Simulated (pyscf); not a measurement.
Thermochemistry of product channels of `[OH][SiH3]` + `[F][C][F]` [singlet] on the singlet surface, in kcal/mol, from ωB97M-D3(BJ)/def2-TZVP energies (ideal gas, 1 atm, RRHO with modes under 100 cm⁻¹ raised to 100, one conformer, R ln 2 for rigid chiral ones). PySCF, gas phase, ωB97X-D3(BJ)/def2-SVP geometries.

```tsv
products	ΔE	ΔH(298 K)	ΔG(298 K)	ΔG(900 K)
`[F][CH]([F])[O][SiH3]`	-59.0	-55.2	-43.1	-18.6
`[SiH4]` + `[O]=[C]([F])[F]`	?	-24.7	-22.2	-16.8
`[OH][C]([F])([F])[SiH3]`	-32.5	-29.8	-17.5	?
```

Question: What belongs in the gaps?

Answer: 
- `[SiH4]` + `[O]=[C]([F])[F]`, ΔE: -24.3
- `[OH][C]([F])([F])[SiH3]`, ΔG(900 K): +6.6

The channel to HO–C(F)(F)–SiH₃ turns unfavourable between 298 and 1200 K (ΔG from -17.5 kcal/mol to +18.1 kcal/mol).

These are energies of the channels, which say nothing of barriers.
